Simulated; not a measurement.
A made-up structure of CH$_{2}$NS$_{2}$ (charge -1), closed shell:

```csv
atom,x (Å),y (Å),z (Å)
N1,-0.6380,0.4140,0.1896
C2,0.5347,-0.2091,-0.1360
S3,1.4270,-0.8800,-3.7381
S4,0.9017,-0.2974,-1.7901
H5,-0.9695,0.2997,1.1329
H6,-1.2900,0.5806,-0.5586
```

It is relaxed with PBE-D4/def2-SVPD and then PBE0-D4/def2-TZVPD. Atoms count as bonded within 1.22 times the sum of their covalent radii (H–H: 0.88 Å). The end point is not checked to be a true minimum.

Does its bonding change? (A judgement: the text doesn't fix the answer.)

The calculation gives: No: no bond forms or breaks.

Where it ends: The first stage lowers the energy by 2.22 eV in 12 steps. It ends as CH₂NS₂ ([NH2][C][S][S]), total charge -1:
```xyz
6
angstrom
N -0.6070 0.2765 0.1329
C 0.2954 -0.4604 -0.5398
S 1.7772 -1.0595 -3.1827
S 0.4247 0.0332 -2.1446
H -0.7735 0.0770 1.1018
H -1.1509 1.0410 -0.2678
```

Labels in which every atom is bracketed show which atoms are joined, not bond orders.

For scale, one of the runs: PBE0-D4/def2-TZVPD relaxation, 184 basis functions, launched by `dft run in.yaml --threads 2 --pin off --events-out ev --progress --plain --max-ram 4352MiB`. Hardware: 2 CPU threads of an Arm Neoverse V2, shared host. Wall time about 35 s.
